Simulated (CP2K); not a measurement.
# CH7BP− (SMILES C[BH2-]P): MNDO, part 2 of 2

CP2K 2026.2. Earlier steps stand in the parts before.

### Step 3. Doublet [CH7BP]2−, same level

File molecule.xyz:

```xyz
10

C     -0.888820     0.675340    -0.759280
B     -0.262620    -0.562590     0.111070
P      1.204330     0.147100     1.301550
H     -1.696100     0.332490    -1.414450
H     -0.141770     1.152530    -1.399220
H     -1.306730     1.458730    -0.122240
H     -1.083890    -1.040730     0.867320
H      0.226540    -1.418380    -0.595520
H      1.756180    -1.071550     1.665050
H      2.192880     0.327060     0.345730
```

File mol.inp:

```
&GLOBAL
  PROJECT mol
  RUN_TYPE ENERGY_FORCE
  PRINT_LEVEL MEDIUM
&END

&FORCE_EVAL
  METHOD QUICKSTEP
  &DFT
    CHARGE -2
    MULTIPLICITY 2
    UKS T
    ! Quickstep
    &QS
      METHOD MNDO
      EPS_DEFAULT 1.0E-10
      &SE
        &COULOMB
          CUTOFF [angstrom] 50
          RC_RANGE [angstrom] 0
        &END
        &EXCHANGE
          CUTOFF [angstrom] 50
          RC_RANGE [angstrom] 0
        &END
      &END
    &END
    ! isolated system
    &POISSON
      PERIODIC NONE
      POISSON_SOLVER ANALYTIC
    &END
    ! SCF settings
    &SCF
      SCF_GUESS ATOMIC
      EPS_SCF 1.0E-06
      MAX_SCF 80
      &DIAGONALIZATION
        ALGORITHM STANDARD
      &END
      &MIXING
        METHOD DIRECT_P_MIXING
        ALPHA 0.4
      &END
    &END
    &PRINT
      &MOMENTS
        PERIODIC F
        REFERENCE COM
        MAX_MOMENT 1
      &END
      &MO ON
        ENERGIES T
        OCCUPATION_NUMBERS T
        NDIGITS 6
        &EACH
          QS_SCF 0
        &END
        ADD_LAST NUMERIC
      &END
      &HIRSHFELD OFF
      &END
    &END
  &END
  ! structure
  &SUBSYS
    ! box in angstrom
    &CELL
      ABC 15.9 14.9 15.1
      PERIODIC NONE
    &END
    &TOPOLOGY
      COORD_FILE_NAME molecule.xyz
      COORD_FILE_FORMAT XYZ
      &CENTER_COORDINATES
      &END
    &END
  &END
  &PRINT
    &FORCES ON
    &END
  &END
&END
```

Run with:

```console
$ OMP_NUM_THREADS=1 cp2k.psmp -i mol.inp -o mol.out
```

The log of the run:

```text
CP2K| version string:                                       CP2K version 2026.2
 CP2K| Input file name                                                   mol.inp

 GLOBAL| Basis set file name                                           BASIS_SET
 GLOBAL| Potential file name                                           POTENTIAL
 GLOBAL| Coordinate file name                                       molecule.xyz
 GLOBAL| Method name                                                        CP2K
 GLOBAL| Project name                                                        mol
 GLOBAL| Run type                                                   ENERGY_FORCE
 GLOBAL| FFT library                                                       FFTW3
 GLOBAL| Diagonalization library                                       ScaLAPACK
 GLOBAL| Global print level                                               MEDIUM
 GLOBAL| Total number of message passing processes                             1
 GLOBAL| Number of threads for this process                                    1
 GLOBAL| CPU model name                                                  UNKNOWN

 CELL| Volume [angstrom^3]:                                          3577.341000
 CELL| Vector a [angstrom]:      15.900     0.000     0.000   |a| =    15.900000
 CELL| Vector b [angstrom]:       0.000    14.900     0.000   |b| =    14.900000
 CELL| Vector c [angstrom]:       0.000     0.000    15.100   |c| =    15.100000
 CELL| Angle (b,c), alpha [degree]:                                    90.000000
 CELL| Angle (a,c), beta  [degree]:                                    90.000000
 CELL| Angle (a,b), gamma [degree]:                                    90.000000
 CELL| Numerically orthorhombic:                                             YES
 CELL| Periodicity                                                          NONE

 GENERATE|  Preliminary Number of Bonds generated:                             0
 GENERATE|  Achieved consistency in connectivity generation.

                                   2008 - 2015

 SEMIEMPIRICAL|                             Coulomb Integral cutoff/taper values
 SEMIEMPIRICAL| Cutoff [a.u.]                                             94.486
 SEMIEMPIRICAL| Taper  [a.u.]                                             94.486
 SEMIEMPIRICAL| Range  [a.u.]                                              0.000

 SEMIEMPIRICAL|                            Exchange Integral cutoff/taper values
 SEMIEMPIRICAL| Cutoff [a.u.]                                             94.486
 SEMIEMPIRICAL| Taper  [a.u.]                                             94.486
 SEMIEMPIRICAL| Range  [a.u.]                                              0.000

 ATOMIC KIND INFORMATION

  1. Atomic kind: C                                     Number of atoms:       1

     Orbital Basis Set                                             Carbon_STO-6G

       Number of orbital shell sets:                                           2
       Number of orbital shells:                                               2
       Number of primitive Cartesian functions:                               12
       Number of Cartesian basis functions:                                    4
       Number of spherical basis functions:                                    4
       Norm type:                                                              2

     AE Potential information for                                         Carbon
       Gaussian exponent of the core charge distribution:               3.373250
       Electronic configuration (s p d ...):                       2   2   0   0

  2. Atomic kind: B                                     Number of atoms:       1

     Orbital Basis Set                                              Boron_STO-6G

       Number of orbital shell sets:                                           2
       Number of orbital shells:                                               2
       Number of primitive Cartesian functions:                               12
       Number of Cartesian basis functions:                                    4
       Number of spherical basis functions:                                    4
       Norm type:                                                              2

     AE Potential information for                                          Boron
       Gaussian exponent of the core charge distribution:               2.974420
       Electronic configuration (s p d ...):                       2   1   0   0

  3. Atomic kind: P                                     Number of atoms:       1

     Orbital Basis Set                                         Phosphorus_STO-6G

       Number of orbital shell sets:                                           2
       Number of orbital shells:                                               2
       Number of primitive Cartesian functions:                               12
       Number of Cartesian basis functions:                                    4
       Number of spherical basis functions:                                    4
       Norm type:                                                              2

     AE Potential information for                                     Phosphorus
       Gaussian exponent of the core charge distribution:               1.779993
       Electronic configuration (s p d ...):                       2   3   0   0

  4. Atomic kind: H                                     Number of atoms:       7

     Orbital Basis Set                                           Hydrogen_STO-6G

[... 84 lines left out ...]
  Step     Update method      Time    Convergence         Total energy    Change
[... 36 lines left out ...]
  *** SCF run converged in    34 steps ***

  Core-core repulsion energy [eV]:                            896.28484174725145
  Core Hamiltonian energy [eV]:                              -699.28713566411705
  Two-electron integral energy [eV]:                        -1292.71533232706975
  Electronic energy [eV]:                                   -1345.64480182765192

  Total energy [eV]:                                         -449.35996008040041

  Atomic reference energy [eV]:                               453.50796742363588
  Heat of formation [kcal/mol]:                                95.65532932450327

 MO| ALPHA EIGENVALUES AND OCCUPATION NUMBERS
 MO|
 MO|  Index      Eigenvalue [a.u.]        Eigenvalue [eV]             Occupation
 MO|      1              -0.795796             -21.654722               1.000000
 MO|      2              -0.349583              -9.512627               1.000000
 MO|      3              -0.240663              -6.548772               1.000000
[... 7 lines of this table left out ...]
 MO|     11               0.235977               6.421249               1.000000
 MO| Sum:                                                              11.000000
 MO| E(Fermi):            0.235977 a.u.          6.421249 eV

 MO| BETA EIGENVALUES AND OCCUPATION NUMBERS
 MO|
 MO|  Index      Eigenvalue [a.u.]        Eigenvalue [eV]             Occupation
 MO|      1              -0.795627             -21.650101               1.000000
 MO|      2              -0.345714              -9.407354               1.000000
 MO|      3              -0.228596              -6.220400               1.000000
[... 6 lines of this table left out ...]
 MO|     10               0.079768               2.170608               1.000000
 MO| Sum:                                                              10.000000
 MO| E(Fermi):            0.079768 a.u.          2.170608 eV

 POPULATION ANALYSIS

 # Atom  Element  Kind  Atomic population (alpha,beta)   Net charge  Spin moment
      1     C        1           1.952752     1.946601     0.100647     0.006151
      2     B        2           1.633793     1.662484    -0.296277    -0.028691
      3     P        3           3.017926     2.517893    -0.535818     0.500033
[... 6 lines of this table left out ...]
     10     H        4           0.576385     0.594877    -0.171262    -0.018492
 # Total charge and spin        11.000000    10.000000    -2.000000

 SE_DIPOLE| Dipole type                                             non-periodic
 SE_DIPOLE| Moment [a.u.]           0.90456961      -1.44817416       1.25861338
 SE_DIPOLE| Moment [Debye]          2.29918640      -3.68089122       3.19907582
 SE_DIPOLE| Derivative [a.u.]       0.00000000       0.00000000       0.00000000

 ENERGY| Total FORCE_EVAL ( QS ) energy [hartree]            -16.513675395903650

 FORCES| Atomic forces [hartree/bohr]
 FORCES|   Atom     x               y               z               |f|
 FORCES|      1  1.89110116E-02 -3.86448722E-02  2.63692197E-02   5.04617504E-02
 FORCES|      2  2.65357222E-02  3.10582315E-02  2.11256931E-02   4.59897076E-02
 FORCES|      3 -4.60459800E-02  3.37489403E-02 -5.15194495E-02   7.68991348E-02
[... 7 lines of this table left out ...]
 FORCES| Sum     2.22044605E-16 -1.45716772E-16  2.91433544E-16
 FORCES| Total atomic force                                       3.94297724E-16

 MEMORY| Estimated peak process memory [MiB]                                 138

 -------------------------------------------------------------------------------
 ----                             MULTIGRID INFO                            ----
 -------------------------------------------------------------------------------
 total grid count     :          1806              cutoff [a.u.]            1.00

 -------------------------------------------------------------------------------
 -                                                                             -
 -                                T I M I N G                                  -
 -                                                                             -
 -------------------------------------------------------------------------------
 SUBROUTINE                       CALLS  ASD         SELF TIME        TOTAL TIME
                                MAXIMUM       AVERAGE  MAXIMUM  AVERAGE  MAXIMUM
 CP2K                                 1  1.0    0.004    0.004    0.109    0.109
 qs_forces                            1  2.0    0.000    0.000    0.098    0.098
 qs_energies                          1  3.0    0.000    0.000    0.095    0.095
 scf_env_do_scf                       1  4.0    0.000    0.000    0.093    0.093
 scf_env_do_scf_inner_loop           34  5.0    0.002    0.002    0.093    0.093
 qs_scf_new_mos                      34  6.0    0.000    0.000    0.062    0.062
 calculate_dm_sparse                 68  7.0    0.000    0.000    0.036    0.036
 cp_dbcsr_plus_fm_fm_t               68  8.0    0.001    0.001    0.036    0.036
 dbcsr_multiply_generic              68  9.0    0.002    0.002    0.029    0.029
 rebuild_ks_matrix                   35  6.9    0.000    0.000    0.024    0.024
 build_se_fock_matrix                35  7.9    0.000    0.000    0.024    0.024
 qs_ks_update_qs_env                 34  6.0    0.000    0.000    0.024    0.024
 build_fock_matrix_coulomb           35  8.9    0.005    0.005    0.018    0.018
 make_m2s                           136 10.0    0.001    0.001    0.011    0.011
 copy_dbcsr_to_fm                    68  7.0    0.001    0.001    0.011    0.011
 -------------------------------------------------------------------------------

 -------------------------------------------------------------------------------
```

It took 0.48 s on 1 thread of Arm Neoverse N1, shared host; peak memory 0.14 GiB.

### Step 4. Results

What follows sums up all 2 parts.

At MNDO:

| quantity | value |
| --- | --- |
| singlet CH7BP−: total energy | -16.76329 Eh |
| singlet CH7BP−: HOMO energy | -4.50 eV |
| singlet CH7BP−: LUMO energy | 7.15 eV |
| singlet CH7BP−: HOMO–LUMO gap | 11.64 eV |
| singlet CH7BP−: heat of formation at this unrelaxed shape | -61.0 kcal/mol |
| singlet CH7BP−: largest force on an atom | 2.592 eV/Å |
| doublet [CH7BP]2−: total energy | -16.51368 Eh |
| doublet [CH7BP]2−: HOMO energy (highest over α and β) | 6.42 eV |
| doublet [CH7BP]2−: heat of formation at this unrelaxed shape | 95.7 kcal/mol |
| doublet [CH7BP]2−: largest force on an atom | 3.954 eV/Å |
| vertical electron affinity (to the doublet dianion) | -6.792 eV |

The dianion lies 6.79 eV (157 kcal/mol) above the anion: the electron isn't bound at this level. The largest force (singlet CH7BP−) is 2.59 eV/Å: the shape isn't a stationary point for this species at this level. The HOMO (doublet [CH7BP]2−) lies at positive energy, 6.42 eV: the electron is unbound at this level or held by a compact basis; values depend on the basis.
